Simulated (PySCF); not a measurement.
Isomers of C4H8. All species are isolated molecules in the gas phase. One relaxed conformer stands for each flexible species; it need not be the lowest. Strings in code marks are SMILES.

Computed with PBE-D3(BJ)/def2-TZVP // PBE0-D3(BJ)/def2-TZVP run with PySCF 2.14.0. 

```csv
species,HOMO–LUMO gap (eV),dipole moment (D),LUMO (eV)
`CC1CC1`,7.37,___,–
`C(C=C)C` (C–C–C–C torsion 120°),5.60,–,-0.65
`C=C(C)C`,5.46,0.58,-0.47
`C/C=C/C`,___,0.00,-0.30
`C(=C/C)/C`,5.53,0.25,-0.25
`C1CCC1`,7.80,___,–
```

### Question
Some entries are withheld; supply them.

### Answer

- `CC1CC1`, dipole moment (D): 0.14
- `C/C=C/C`, HOMO–LUMO gap (eV): 5.48
- `C1CCC1`, dipole moment (D): 0.00
